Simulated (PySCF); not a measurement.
A species of formula C5H6O has this rotational fingerprint, computed with CAM-B3LYP/def2-SVPD in PySCF (dipole) on a GFN2-xTB geometry, gas phase:

```
Rotational constants : A = 9595, B = 2500, C = 2008 MHz
Dipole components    : |μa| = 2.28 D, |μb| = 1.65 D, |μc| = 0.00 D
Inertial defect      : -3.20 u·Å²
κ                    : -0.87
```

**Question.** Which structure is it? (One computed conformer of each.)
A. `[CH3:1][O:2][CH:3]=[C:4]1[CH:5]=[CH:6]1` with C1–O2–C3–C4 0°
B. `[CH2:1]=[CH:2]/[CH:3]=[CH:4]/[CH:5]=[O:6]` with C1–C2–C3–C4 180°, C3–C4–C5–O6 180°
C. `[CH2:1]=[CH:2][C:3](=[O:4])[CH:5]=[CH2:6]` with C1–C2–C3–O4 0°, C2–C3–C5–C6 180°
D. 2-cyclopenten-1-one, `O=C1C=CCC1`

**Answer.** A. It is COC=C1C=C1, an asymmetric top, point group Cs. The candidates at the same level (rigid rotor, commonest isotopes):

| SMILES | A (MHz) | B (MHz) | C (MHz) | μa (D) | μb (D) | μc (D) | Δ (u·Å²) | point group | rotor |
| --- | --- | --- | --- | --- | --- | --- | --- | --- | --- |
| O=C1C=CCC1 | 7582 | 3616 | 2525 | 4.13 | 0.11 | 0.00 | -6.22 | Cs | asymmetric top |
| C=CC(=O)C=C | 10360 | 2312 | 1890 | 0.00 | 2.64 | 0.00 | 0.00 | C2v | near-prolate asymmetric top |
| COC=C1C=C1 | 9595 | 2500 | 2008 | 2.28 | 1.65 | 0.00 | -3.20 | Cs | asymmetric top |
| C=C/C=C/C=O | 29519 | 1353 | 1294 | 4.27 | 0.82 | 0.00 | 0.00 | Cs | near-prolate asymmetric top |

`C=C/C=C/C=O` has A 208 % too high; `O=C1C=CCC1` has B 45 % too high; `C=CC(=O)C=C` has A 8 % too high. In the right answer the mirror of this Cs structure is the ab plane, so μc vanishes by symmetry. No structure here is proved a minimum.

Run times: 4 timed runs behind this (TDDFT CAM-B3LYP/def2-SVPD; inputs of 12 atoms) needed 19 to 55 s of wall time each, on one thread (processor not recorded).
